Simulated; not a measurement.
Born–Oppenheimer molecular dynamics of C2H2ClFO (7 atoms, charge 0, multiplicity 1). It goes on from the last frame of an earlier run, with new velocities.

Theory: RKS PBE/def2-SVP.

```yaml
ensemble: NVT, Langevin thermostat
time_step: 1 fs
steps_asked: 150
set_temperature: 200 K
friction: 0.01 /fs
seed: 911625
```

Frames 1 fs apart, positions in Å.

Velocities at 100.0 fs (Å/ps):

```
F -2.73 0.14 -6.46
C -2.81 4.89 -1.38
Cl 3.83 3.81 5.19
C 0.09 5.58 2.17
O -2.07 -2.23 1.34
H 9.63 -13.69 0.22
H -3.73 -2.16 -3.27
```

```xyz
7
Properties=species:S:1:pos:R:3 time_fs=100.0 energy_less_start_eV=-0.136 T=243
F -0.169 -1.051 1.552
C 0.094 -0.476 0.319
Cl 0.027 -1.609 -0.950
C -0.083 0.986 0.191
O 1.206 0.246 0.184
H -0.114 1.472 1.171
H -0.209 1.531 -0.757
7
Properties=species:S:1:pos:R:3 time_fs=101.0 energy_less_start_eV=-0.109 T=215
F -0.172 -1.051 1.545
C 0.091 -0.471 0.317
Cl 0.031 -1.605 -0.945
C -0.082 0.991 0.193
O 1.204 0.243 0.185
H -0.108 1.461 1.172
H -0.216 1.528 -0.760
7
Properties=species:S:1:pos:R:3 time_fs=102.0 energy_less_start_eV=-0.097 T=211
F -0.174 -1.050 1.539
C 0.087 -0.466 0.316
Cl 0.034 -1.602 -0.940
C -0.081 0.996 0.196
O 1.204 0.241 0.187
H -0.110 1.458 1.175
H -0.228 1.525 -0.764
7
Properties=species:S:1:pos:R:3 time_fs=103.0 energy_less_start_eV=-0.104 T=212
F -0.176 -1.050 1.532
C 0.083 -0.461 0.317
Cl 0.037 -1.599 -0.935
C -0.079 1.001 0.199
O 1.204 0.240 0.189
H -0.118 1.464 1.180
H -0.246 1.521 -0.764
7
Properties=species:S:1:pos:R:3 time_fs=104.0 energy_less_start_eV=-0.124 T=228
F -0.178 -1.048 1.526
C 0.078 -0.456 0.318
Cl 0.039 -1.597 -0.931
C -0.075 1.004 0.202
O 1.205 0.239 0.191
H -0.131 1.479 1.187
H -0.267 1.514 -0.758
7
Properties=species:S:1:pos:R:3 time_fs=105.0 energy_less_start_eV=-0.146 T=262
F -0.180 -1.047 1.520
C 0.073 -0.451 0.319
Cl 0.040 -1.595 -0.928
C -0.070 1.008 0.204
O 1.207 0.239 0.194
H -0.149 1.501 1.193
H -0.290 1.506 -0.750
7
Properties=species:S:1:pos:R:3 time_fs=106.0 energy_less_start_eV=-0.166 T=287
F -0.183 -1.045 1.514
C 0.069 -0.445 0.320
Cl 0.041 -1.594 -0.925
C -0.065 1.011 0.208
O 1.209 0.240 0.198
H -0.170 1.527 1.196
H -0.316 1.499 -0.740
7
Properties=species:S:1:pos:R:3 time_fs=107.0 energy_less_start_eV=-0.183 T=284
F -0.187 -1.043 1.508
C 0.065 -0.440 0.323
Cl 0.042 -1.593 -0.923
C -0.059 1.013 0.213
O 1.212 0.243 0.202
H -0.196 1.553 1.193
H -0.342 1.494 -0.733
7
Properties=species:S:1:pos:R:3 time_fs=108.0 energy_less_start_eV=-0.195 T=285
F -0.191 -1.042 1.502
C 0.061 -0.436 0.326
Cl 0.042 -1.593 -0.923
C -0.053 1.014 0.218
O 1.215 0.247 0.207
H -0.221 1.577 1.183
H -0.366 1.491 -0.726
7
Properties=species:S:1:pos:R:3 time_fs=109.0 energy_less_start_eV=-0.202 T=288
F -0.194 -1.040 1.496
C 0.057 -0.431 0.330
Cl 0.043 -1.594 -0.923
C -0.048 1.016 0.223
O 1.218 0.252 0.211
H -0.246 1.598 1.167
H -0.389 1.489 -0.721
7
Properties=species:S:1:pos:R:3 time_fs=110.0 energy_less_start_eV=-0.203 T=289
F -0.197 -1.038 1.490
C 0.053 -0.427 0.333
Cl 0.043 -1.595 -0.924
C -0.043 1.018 0.228
O 1.221 0.258 0.217
H -0.270 1.613 1.147
H -0.408 1.485 -0.716
7
Properties=species:S:1:pos:R:3 time_fs=111.0 energy_less_start_eV=-0.198 T=286
F -0.201 -1.036 1.485
C 0.050 -0.424 0.336
Cl 0.043 -1.596 -0.926
C -0.039 1.021 0.233
O 1.225 0.265 0.223
H -0.292 1.623 1.124
H -0.421 1.480 -0.712
```

Of the whole run (150 fs, mean temperature of the second half 371 K): The mean temperature of the second half is 86 % above the set value. A run of 0.15 ps of so small a system gives no equilibrium averages.

The run took 110 s on 1 thread of Intel(R) Xeon(R) 6975P-C (Granite Rapids), on a shared host, peak memory 0.11 GiB.
